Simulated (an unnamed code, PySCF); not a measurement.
This PySCF input computes a CCSD(T)/cc-pVDZ energy:

```python
from pyscf import gto, scf, mp, cc as ccmod

mol = gto.M(
    atom='''
    N    -0.00000000   -0.00000000   -0.67553048
    O     0.00000000    0.00000000    0.59108917
    ''',
    basis='cc-pvdz',
    charge=-1,
    spin=2,
    symmetry='C2v',
    verbose=4,
)

mf = scf.UHF(mol)
mf.conv_tol = 1e-10
mf.max_cycle = 100
mf.kernel()
mp2 = mp.MP2(mf, frozen=2).run()
cc = ccmod.CCSD(mf, frozen=2)
cc.max_cycle = 100
cc.kernel()
et = cc.ccsd_t()
print(f'E(CCSD(T)) = {cc.e_tot + et:.9f}')
```

Question: Write the same calculation for the unnamed code and say what it gives.

Answer: 
Unnamed-code input:
```yaml
crystal:
  periodic: [false, false, false]
  atoms:
    - {symbol: N, position_ang: [-0.00000000, -0.00000000, -0.67553048]}
    - {symbol: O, position_ang: [0.00000000, 0.00000000, 0.59108917]}
basis:
  gaussian:
    orbitals: cc-pVDZ
total_charge: -1
magnetization: {spin_polarized: true, initial_magnetization: 2}
correlation: {method: ccsd_t, electrons: outside_noble_gas}
```
It gives -129.54667 Eh, and PySCF -129.54667 Eh, a difference of 0.00 mEh, from the treatment of integrals.
